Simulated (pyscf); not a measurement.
# Four-centre exchange: H₂N–SiH(NH₂)–NH₂ + silane (SiH₄) → H₂N–SiH(NH₂)–NH₂ + silane (SiH₄)

Gas phase, singlet surface, charge 0. Bonds broken: N1–H5, Si12–H13. Bonds formed: N1–H13, H5–Si12. PySCF, gas phase, ωB97X-D3(BJ)/def2-SVP geometries.

Transition state (Å):

```xyz
16

N     -0.7963     1.2533     1.4665
Si    -2.0702     0.1690     0.6118
N     -1.2620    -0.2460    -0.8138
N     -3.4900     1.0658     0.3307
H     -0.0716     0.6853     1.9526
H     -1.1906     1.9655     2.0909
H     -2.3836    -0.8034     1.6886
H     -0.2406    -0.3387    -0.8300
H     -1.7198    -0.7763    -1.5476
H     -3.6167     1.6535    -0.4857
H     -4.3304     0.9661     0.8871
Si     2.0837     0.2451     0.3194
H     -0.1286     1.6712     0.7784
H      3.1602     1.1223    -0.2949
H      1.7472    -0.6041    -0.9201
H      2.9459    -0.7710     1.0503
```

One imaginary mode, 481i cm⁻¹; descent along it reached the two sides named.

| bond | change | reactant side (Å) | saddle | product side |
|---|---|---|---|---|
| N1–H5 | breaks | 1.015 | 1.041 | 3.4 |
| Si12–H13 | breaks | 1.495 | 2.7 | 5.1 |
| N1–H13 | forms | 3.0 | 1.046 | 1.013 |
| H5–Si12 | forms | 5.1 | 2.7 | 1.494 |

Electronic energies relative to the separated reactants (eV):

| level | barrier | reaction energy | reverse barrier |
|---|---|---|---|
| ωB97X-D3(BJ)/def2-TZVP | 2.24 | 0.00 | 2.24 |
| PBE/def2-TZVP | 1.95 | 0.00 | 1.95 |
| r²SCAN/def2-TZVP | 2.16 | 0.00 | 2.16 |
| B3LYP-D3(BJ)/def2-TZVP | 2.13 | 0.00 | 2.13 |
| PBE0-D3(BJ)/def2-TZVP | 1.99 | 0.00 | 1.99 |
| M06-2X/def2-TZVP | 2.25 | 0.00 | 2.25 |
| ωB97M-D3(BJ)/def2-TZVP | 2.18 | 0.00 | 2.18 |
| HF/def2-TZVP | 2.84 | 0.00 | 2.84 |

With ωB97M-D3(BJ)/def2-TZVP energies and thermal terms (ideal gas, 1 atm, RRHO with modes under 100 cm⁻¹ raised to 100, one conformer, R ln 2 for chiral ones without a mode under 150 cm⁻¹), in eV:

```csv
T (K),ΔH‡,ΔG‡,ΔH,ΔG
298,2.27,2.67,0.00,0.00
600,2.27,3.07,0.00,0.00
900,2.28,3.46,0.00,0.00
1200,2.30,3.86,0.00,0.00
```

The same reactants have a lower exit, to H₂N–SiH(NH₂)–NH–SiH₃ + H₂ (barrier +1.80 eV at ωB97M-D3(BJ)/def2-TZVP, against +2.18 eV here). One saddle was located; it need not be the lowest between these sides.
